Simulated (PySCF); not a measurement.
PySCF input:

```python
from pyscf import gto, scf, mp, cc as ccmod

mol = gto.M(
    atom='''
    P     0.00293147    0.00160888    0.12817703
    H    -0.00384980    1.18388197   -0.65609339
    H     1.01199153   -0.61366513   -0.65676338
    H    -1.05211382   -0.59435001   -0.60979871
    ''',
    basis='cc-pvdz',
    charge=0,
    spin=0,
    verbose=4,
)

mf = scf.RHF(mol)
mf.conv_tol = 1e-10
mf.max_cycle = 100
mf.kernel()
mp2 = mp.MP2(mf, frozen=5).run()
cc = ccmod.CCSD(mf, frozen=5)
cc.max_cycle = 100
cc.kernel()
et = cc.ccsd_t()
print(f'E(CCSD(T)) = {cc.e_tot + et:.9f}')
```

Task: Predict the final energy.

Result: -342.63755 Eh (CCSD(T)/cc-pVDZ).
